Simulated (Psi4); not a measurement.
# C2H3O+ (SMILES CC#[O+]): TPSS/6-31G(d) (spherical functions, sweep point 6)

Aim: the vertical ionisation energy of C2H3O+ at TPSS/6-31G* (spherical functions, sweep point 6), from 2 runs. 

The calculation is run with Psi4 1.11.

4 further runs of the same task are left out: 4 set aside as unsound or not needed.

## 1. The system as given

The species is C2H3O+ (6 atoms), meant as a singlet with charge +1. As SMILES, `CC#[O+]`. The shape is that of a PBE0-D4/def2-TZVP optimisation.

Bond lengths: C1–C2 1.418 Å, C2–O3 1.111 Å, C1–H4 1.098 Å, C1–H5 1.098 Å, C1–H6 1.098 Å. Angles: C1–C2–O3 180.0°, C2–C1–H4 108.3°, C2–C1–H5 108.3°, C2–C1–H6 108.3°, H4–C1–H5 110.6°, H4–C1–H6 110.6°, H5–C1–H6 110.6°.

## 2. A single-point energy at TPSS/6-31G(d) (spherical functions, sweep point 6)

c2h3o.py

```python
import psi4

psi4.set_memory('1600 MB')
psi4.set_num_threads(1)
psi4.core.set_output_file('output.dat', False)

molecule = psi4.geometry("""
1 1
C     -0.60773592     0.58279154    -0.36396125
C      1.16728383    -1.11985170     0.69919867
O      2.55850020    -2.45286451     1.53200097
H     -0.13927282     0.84489655    -2.36820478
H     -2.50218636    -0.23810549    -0.15779213
H     -0.47639996     2.38332259     0.65856955
units au
symmetry c1
""")

psi4.set_options({
    'puream': True,
    'scf_type': 'pk',
    'dft_radial_points': 99,
    'dft_spherical_points': 590,
})

e_tot, wfn = psi4.energy("tpss/6-31G*", return_wfn=True)
print('E =', round(e_tot, 9))
for k, v in sorted(psi4.core.scalar_variables().items()):
    print(f'{k:45s} {v:18.10f}')
```

The run is started by

```console
$ python c2h3o.py
```

output.dat:

```text
[...]
  Running in c1 symmetry.
[...]
  Nuclear repulsion =   64.708135197237624
[...]
  Multiplicity = 1
[...]
  Nalpha       = 11
  Nbeta        = 11
[...]
    Number of basis functions: 48
[...]
   @RKS iter   1:  -152.82111815288255    7.98554e-02   1.10766e-02 DIIS/ADIIS
[...]
   @RKS iter   8:  -152.94667913269720   -5.99750e-08   3.67879e-07 DIIS
[...]
    Orbital Energies [Eh]
    ---------------------
    Doubly Occupied:
       1A    -19.307292     2A    -10.447935     3A    -10.308615
       4A     -1.393039     5A     -1.028036     6A     -0.787076
       7A     -0.737757     8A     -0.737752     9A     -0.728895
      10A     -0.654301    11A     -0.654288
[...]
  @RKS Final Energy:  -152.94667913269720
   => Energetics <=
    Nuclear Repulsion Energy =             64.7081351972376240
    One-Electron Energy =                -327.8688501212109259
    Two-Electron Energy =                 130.4371504662331915
    DFT Exchange-Correlation Energy =     -20.2231146749571238
    Empirical Dispersion Energy =           0.0000000000000000
    VV10 Nonlocal Energy =                  0.0000000000000000
    Total Energy =                       -152.9466791326971986
[...]
 Multipole Moments:
 ------------------------------------------------------------------------------------
     Multipole            Electronic (a.u.)      Nuclear  (a.u.)        Total (a.u.)
 ------------------------------------------------------------------------------------
 L = 1.  Multiply by 2.5417464519 to convert [e a0] to [Debye]
 Dipole X            :          2.2484472           -3.0822134           -0.8337661
 Dipole Y            :         -2.1564583            2.9556645            0.7992062
 Dipole Z            :          1.3466625           -1.8458973           -0.4992348
 Magnitude           :                                                    1.2582257
[...]
```

The script printed:

```text
E = -152.946679133
CURRENT ENERGY                                   -152.9466791327
CURRENT REFERENCE ENERGY                         -152.9466791327
DD SOLVATION ENERGY                                 0.0000000000
DFT FUNCTIONAL TOTAL ENERGY                      -152.9466791327
DFT TOTAL ENERGY                                 -152.9466791327
DFT VV10 ENERGY                                     0.0000000000
DFT XC ENERGY                                     -20.2231146750
GRID ELECTRONS ALPHA                               10.9999999511
GRID ELECTRONS BETA                                10.9999999511
GRID ELECTRONS TOTAL                               21.9999999023
NUCLEAR REPULSION ENERGY                           64.7081351972
ONE-ELECTRON ENERGY                              -327.8688501212
PCM POLARIZATION ENERGY                             0.0000000000
PE ENERGY                                           0.0000000000
SCF ITERATION ENERGY                             -152.9466791327
SCF ITERATIONS                                      8.0000000000
SCF TOTAL ENERGY                                 -152.9466791327
TWO-ELECTRON ENERGY                               130.4371504662
XC GRID RADIAL POINTS                              99.0000000000
XC GRID SPHERICAL POINTS                          590.0000000000
XC GRID TOTAL POINTS                           331273.0000000000
```

It took 10 s on 1 thread of AMD EPYC 9R45 (Zen 5), shared host; peak memory 1.3 GiB.

## 3. Doublet [C2H3O]2+

run.py

```python
import psi4

psi4.set_memory('1600 MB')
psi4.set_num_threads(1)
psi4.set_output_file('run.log', False)

molecule = psi4.geometry("""
2 2
C     -0.60773592     0.58279154    -0.36396125
C      1.16728383    -1.11985170     0.69919867
O      2.55850020    -2.45286451     1.53200097
H     -0.13927282     0.84489655    -2.36820478
H     -2.50218636    -0.23810549    -0.15779213
H     -0.47639996     2.38332259     0.65856955
units au
symmetry c1
""")

psi4.set_options({
    'basis': '6-31G*',
    'reference': 'uks',
    'puream': True,
    'scf_type': 'pk',
    'dft_radial_points': 99,
    'dft_spherical_points': 590,
    'maxiter': 150,
})

energy_value = psi4.energy("tpss", molecule=molecule)
print(f'tpss energy: {energy_value:.10f} Eh')
```

The run is started by

```console
$ python run.py
```

run.log:

```text
[...]
  Running in c1 symmetry.
[...]
  Nuclear repulsion =   64.708135197237624
[...]
  Multiplicity = 2
[...]
  Nalpha       = 11
  Nbeta        = 10
[...]
    Number of basis functions: 48
[...]
   @UKS iter   1:  -152.05854096391408    8.42433e-01   7.99924e-03 DIIS/ADIIS
[...]
   @UKS iter  18:  -152.14383480832154   -4.68330e-08   9.45399e-07 DIIS
[...]
   @S^2 Observed:                7.598310540E-01
[...]
    Orbital Energies [Eh]
    ---------------------
    Alpha Occupied:
       1A    -19.654176     2A    -10.768818     3A    -10.668023
       4A     -1.725237     5A     -1.369915     6A     -1.109553
       7A     -1.076475     8A     -1.049338     9A     -1.048508
      10A     -1.013767    11A     -0.975447
    Alpha Virtual:
      12A     -0.657209    13A     -0.641350    14A     -0.468542
      15A     -0.400113    16A     -0.374174    17A     -0.357289
      18A     -0.227516    19A     -0.054345    20A     -0.044812
      21A     -0.009141    22A      0.054347    23A      0.064312
      24A      0.195092    25A      0.224713    26A      0.259532
[...]
  @UKS Final Energy:  -152.14383480832154
   => Energetics <=
    Nuclear Repulsion Energy =             64.7081351972376240
    One-Electron Energy =                -320.3391163538651654
    Two-Electron Energy =                 123.3140140606013802
    DFT Exchange-Correlation Energy =     -19.8268677122953818
    Empirical Dispersion Energy =           0.0000000000000000
    VV10 Nonlocal Energy =                  0.0000000000000000
    Total Energy =                       -152.1438348083215431
[...]
 Multipole Moments:
 ------------------------------------------------------------------------------------
     Multipole            Electronic (a.u.)      Nuclear  (a.u.)        Total (a.u.)
 ------------------------------------------------------------------------------------
 L = 1.  Multiply by 2.5417464519 to convert [e a0] to [Debye]
 Dipole X            :          1.3774391           -3.0822134           -1.7047743
 Dipole Y            :         -1.4860821            2.9556645            1.4695824
 Dipole Z            :          0.9088367           -1.8458973           -0.9370606
 Magnitude           :                                                    2.4380341
[...]
```

On the terminal:

```text
tpss energy: -152.1438348083 Eh
```

Wall time 31 s (1 thread of AMD EPYC 9R45 (Zen 5), shared host); peak memory 1.3 GiB.

## 4. Outcome

At TPSS/6-31G* (spherical functions, sweep point 6):

| quantity | value |
| --- | --- |
| singlet C2H3O+: total energy | -152.94668 Eh |
| singlet C2H3O+: HOMO energy | -17.80 eV |
| singlet C2H3O+: LUMO energy | -9.25 eV |
| singlet C2H3O+: HOMO–LUMO gap | 8.55 eV |
| doublet [C2H3O]2+: total energy | -152.14383 Eh |
| doublet [C2H3O]2+: HOMO energy (highest over α and β) | -26.22 eV |
| doublet [C2H3O]2+: LUMO energy (lowest over α and β) | -25.83 eV |
| doublet [C2H3O]2+: ⟨S²⟩ | 0.760 |
| vertical ionisation energy (to the doublet dication) | 21.847 eV |

In words: Removing an electron at fixed nuclei costs 21.85 eV (2108 kJ/mol). −ε(HOMO) before ionisation, 17.80 eV, is 4.04 eV below this ionisation energy.
